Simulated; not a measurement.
Input file:

```yaml
crystal:
  periodic: [false, false, false]
  atoms:
    - {symbol: B, position_ang: [0.000000, -0.075298, 1.454571]}
    - {symbol: B, position_ang: [0.000000, 0.130064, -0.093193]}
    - {symbol: F, position_ang: [0.000000, -0.054766, -1.361378]}
basis:
  gaussian: {orbitals: cc-pVDZ}
magnetization: {spin_polarized: false, initial_magnetization: 3}
correlation: {method: ccsd_t, electrons: outside_noble_gas}
accuracy: high
scf: {lower_state_search: off}
output: {forces: true}
```

```sh
$ dft run in.yaml --threads 1 --pin off --events-out ev --progress --plain --max-ram 2393MiB
```

Log:

```
these checks for a lower state are left out or cut short: starts, cluster_reference, orbital_swaps, neighbouring_geometries, increment
813 factors; integrals over basis functions are off by at most 3.4e-9 eV
mean field evaluation 1: about -4044.8093 eV, gradient 1.9e1 eV
mean field evaluation 2: about -4044.9065 eV, gradient 1.9e1 eV
mean field evaluation 4: about -4046.6567 eV, gradient 2.6e0 eV
mean field evaluation 8: about -4046.7445 eV, gradient 3.1e-1 eV
mean field evaluation 16: about -4046.7467 eV, gradient 1.0e-6 eV
mean field -4046.74667403 eV, -148.7151972872 hartree, gradient 2.7e-8 eV, S^2 3.750000; 0 other end points of the search recorded, 0 dependent functions left out
3 core orbitals not correlated: weight in the atoms' cores, before any rotation towards them, 1.000 or more for the frozen orbitals, at most 0.000 for the correlated occupied ones
reference -4046.74667403 eV, -148.7151972872 hartree; 8, 5 occupied and 31, 34 virtual orbitals, 813 factors
second order -7.77410453 eV of doubles, -0.01922326 eV of singles
cycle   1  -7.98672683 eV  change   -1.9e-1 eV  update   8.0e-2
cycle   2  -8.20861204 eV  change   -2.2e-1 eV  update   2.8e-2
cycle   3  -8.28348992 eV  change   -7.5e-2 eV  update   1.7e-2
cycle   4  -8.28381319 eV  change   -3.2e-4 eV  update   6.1e-3
cycle   5  -8.28385718 eV  change   -4.4e-5 eV  update   2.6e-3
cycle   6  -8.28485754 eV  change   -1.0e-3 eV  update   1.1e-3
cycle   7  -8.28492794 eV  change   -7.0e-5 eV  update   3.7e-4
cycle   8  -8.28496972 eV  change   -4.2e-5 eV  update   1.5e-4
cycle   9  -8.28502813 eV  change   -5.8e-5 eV  update   5.1e-5
cycle  10  -8.28500058 eV  change    2.8e-5 eV  update   2.1e-5
cycle  11  -8.28500315 eV  change   -2.6e-6 eV  update   7.9e-6
cycle  12  -8.28500407 eV  change   -9.1e-7 eV  update   3.3e-6
cycle  13  -8.28500443 eV  change   -3.7e-7 eV  update   1.5e-6
cycle  14  -8.28500439 eV  change    4.3e-8 eV  update   6.5e-7
cycle  15  -8.28500420 eV  change    1.9e-7 eV  update   2.4e-7
cycle  16  -8.28500407 eV  change    1.3e-7 eV  update   7.8e-8
cycle  17  -8.28500407 eV  change   -7.7e-9 eV  update   3.7e-8
cycle  18  -8.28500406 eV  change    1.5e-8 eV  update   2.2e-8
cycle  19  -8.28500387 eV  change    1.9e-7 eV  update   7.7e-8
cycle  20  -8.28500387 eV  change   -6.5e-9 eV  update   2.8e-8
cycle  21  -8.28500386 eV  change    1.2e-8 eV  update   1.1e-8
cycle  22  -8.28500387 eV  change   -4.1e-9 eV  update   5.1e-9
cycle  23  -8.28500387 eV  change  -4.4e-10 eV  update   2.2e-9
cycle  24  -8.28500387 eV  change  -1.6e-10 eV  update  8.4e-10
perturbative correction -0.21446319 eV, -0.0078813770 hartree
the calculation of the forces begins
Total energy: -4055.24614109 eV, -149.0275469405 hartree
Atom 0 at     0.000000    -0.075298     1.454571 Å, force    -0.000000     0.437273    -0.330027 eV/Å
Atom 1 at     0.000000     0.130064    -0.093193 Å, force    -0.000000    -0.728460     1.627123 eV/Å
Atom 2 at     0.000000    -0.054766    -1.361378 Å, force     0.000000     0.291187    -1.297096 eV/Å
Dipole moment:     0.000000     0.046035    -0.217116 e Å
Checks for a lower state left out: starts, cluster_reference, orbital_swaps, neighbouring_geometries, increment
```

Forces (eV/Å):
```
B    0.000  0.437 -0.330
B    0.000 -0.728  1.627
F    0.000  0.291 -1.297
```

Ran on 1 thread of Arm Neoverse N1, shared host: 14 s wall, 0.21 GiB peak host memory.
